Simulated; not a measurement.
**Molecular dynamics of CH2BN**

Input file:

```yaml
crystal:
  periodic: [false, false, false]
  atoms:
    - { symbol: B, position_ang: [-0.857042, -0.451157, -0.221784] }
    - { symbol: C, position_ang: [0.469833, -0.763355, 0.203911] }
    - { symbol: "N", position_ang: [0.648046, 0.469789, 0.582319] }
    - { symbol: H, position_ang: [-1.821658, -0.09133, -0.816449] }
    - { symbol: H, position_ang: [1.560831, 0.836053, 0.252002] }
basis:
  gaussian: { orbitals: def2-SVP }
hamiltonian:
  xc: pbe0
  dispersion: d4
md:
  timestep: 0.5
  n_steps: 200
  ensemble: nve
  temperature: 100.0
  initial_velocities: maxwell_boltzmann
  seed: 11761
```

Command:

```bash
$ dft run input.yaml --threads 1 --pin off --max-ram 2048MiB --backend cpu --events-out ev --progress --plain --runs-dir out
```

It starts at the highest image of a converged band. Of that band: The profile has 3 maxima (images 1, 3, 5) with wells between them (images 2, 4): this band takes more than one step, which may be the mechanism or a detour left from its start path. Neighbouring images differ by up to 1.7 eV, so the band resolves the path poorly. A vibrational analysis at the climbing image gives one clearly imaginary mode, 739i cm⁻¹: a first-order saddle point.

Output, in part (step lines, the closing report, with atoms numbered from 0):

```
md step     0: t =     0.00 fs  T =   100.0 K  F+E_penalty+E_count = -3224.07508034 eV  E_kin = 0.038778 eV  conserved = -3224.03630234 eV  (26 SCF iters)
md step     1: t =     0.50 fs  T =    96.4 K  F+E_penalty+E_count = -3224.07366650 eV  E_kin = 0.037389 eV  conserved = -3224.03627740 eV  (26 SCF iters)
md step     2: t =     1.00 fs  T =    86.6 K  F+E_penalty+E_count = -3224.06980678 eV  E_kin = 0.033597 eV  conserved = -3224.03621002 eV  (26 SCF iters)
md step     3: t =     1.50 fs  T =    73.3 K  F+E_penalty+E_count = -3224.06455724 eV  E_kin = 0.028437 eV  conserved = -3224.03612016 eV  (26 SCF iters)
md step     4: t =     2.00 fs  T =    60.1 K  F+E_penalty+E_count = -3224.05932523 eV  E_kin = 0.023290 eV  conserved = -3224.03603508 eV  (26 SCF iters)
md step     5: t =     2.50 fs  T =    50.2 K  F+E_penalty+E_count = -3224.05544097 eV  E_kin = 0.019460 eV  conserved = -3224.03598119 eV  (26 SCF iters)
md step     6: t =     3.00 fs  T =    45.8 K  F+E_penalty+E_count = -3224.05374597 eV  E_kin = 0.017771 eV  conserved = -3224.03597510 eV  (27 SCF iters)
md step     7: t =     3.50 fs  T =    47.2 K  F+E_penalty+E_count = -3224.05433607 eV  E_kin = 0.018319 eV  conserved = -3224.03601746 eV  (28 SCF iters)
[... lines left out ...]
Total energy: -3224.76378831 eV, -118.5078833971 hartree
Atom 0 at    -0.726035    -0.201068    -0.248568 Å, force     2.206421     1.020115     3.319387 eV/Å
Atom 1 at     0.611001    -1.027618     0.374817 Å, force    -2.699256     4.678227    -1.897092 eV/Å
Atom 2 at     0.459062     0.476022     0.353084 Å, force     0.551326    -5.464547     0.883122 eV/Å
Atom 3 at    -1.903578     0.282707    -0.160358 Å, force     1.324041    -0.800411    -0.934569 eV/Å
Atom 4 at     1.181780     0.842271     1.032088 Å, force    -1.382532     0.566616    -1.370848 eV/Å
Dipole moment:    -0.039860     0.488917     0.052515 e Å
```

The steps, from the saved trajectory:

| time (fs) | T (K) | potential energy less start (eV) | conserved less start (meV/atom) |
| --- | --- | --- | --- |
| 0.0 | 100 | 0.000 | 0.00 |
| 3.0 | 46 | 0.021 | 0.07 |
| 6.0 | 60 | 0.016 | 0.02 |
| 9.0 | 34 | 0.026 | 0.05 |
| 12.0 | 62 | 0.015 | 0.02 |
| 15.0 | 37 | 0.025 | 0.05 |
| 18.0 | 74 | 0.010 | 0.04 |
| 21.0 | 134 | -0.013 | 0.05 |
| 24.0 | 285 | -0.072 | 0.04 |
| 27.0 | 558 | -0.177 | 0.11 |
| 30.0 | 1327 | -0.475 | 0.11 |
| 33.0 | 2805 | -1.048 | 0.11 |
| 36.0 | 4858 | -1.847 | -0.30 |
| 39.0 | 5108 | -1.946 | -0.90 |
| 42.0 | 2322 | -0.859 | 0.46 |
| 45.0 | 2853 | -1.071 | -0.62 |
| 48.0 | 2609 | -0.974 | -0.23 |
| 51.0 | 1593 | -0.578 | 0.14 |
| 54.0 | 2076 | -0.766 | 0.03 |
| 57.0 | 3444 | -1.298 | -0.33 |
| 60.0 | 3877 | -1.467 | -0.45 |
| 63.0 | 2923 | -1.095 | -0.15 |
| 66.0 | 2380 | -0.884 | -0.03 |
| 69.0 | 2623 | -0.980 | -0.25 |
| 72.0 | 2119 | -0.783 | -0.08 |
| 75.0 | 1534 | -0.556 | 0.11 |
| 78.0 | 1942 | -0.715 | -0.05 |
| 81.0 | 2973 | -1.115 | -0.15 |
| 84.0 | 4098 | -1.553 | -0.50 |
| 87.0 | 3207 | -1.207 | -0.44 |
| 90.0 | 1472 | -0.530 | 0.45 |
| 93.0 | 3429 | -1.294 | -0.52 |
| 96.0 | 4298 | -1.631 | -0.65 |
| 99.0 | 2451 | -0.912 | 0.01 |

The run went to its last step. The conserved energy stayed within 0.9 meV per atom of its start (net change 0.13 meV per atom), so the integration is sound. The system heated up, since it started high on the potential surface and ran downhill. A run of 0.1 ps of so small a system gives no equilibrium averages. The orbitals stay closed-shell, which can raise the energy where a bond breaks towards radicals; this wasn't checked here.

The step under study would form B1–H4 and break C2–H4. These pairs go: B1–H4 1.19 → 1.28 Å, C2–H4 2.60 → 2.89 Å. In the last frame they stand as after the step (other bonds may differ from the relaxed reactants and products). Also joined: B1–N3 1.94 → 1.49 Å. It ends as one piece, CH2BN. Pairs count as bonded within 1.25 times the sum of covalent radii (0.12 Å more for H–H).

Last frame:

```xyz
5
Properties=species:S:1:pos:R:3
B -0.726 -0.201 -0.249
C 0.611 -1.028 0.375
N 0.459 0.476 0.353
H -1.904 0.283 -0.160
H 1.182 0.842 1.032
```

The run took 4 min on 1 thread of Intel(R) Xeon(R) Processor @ 2.70GHz (shared host), peak memory 0.11 GiB.
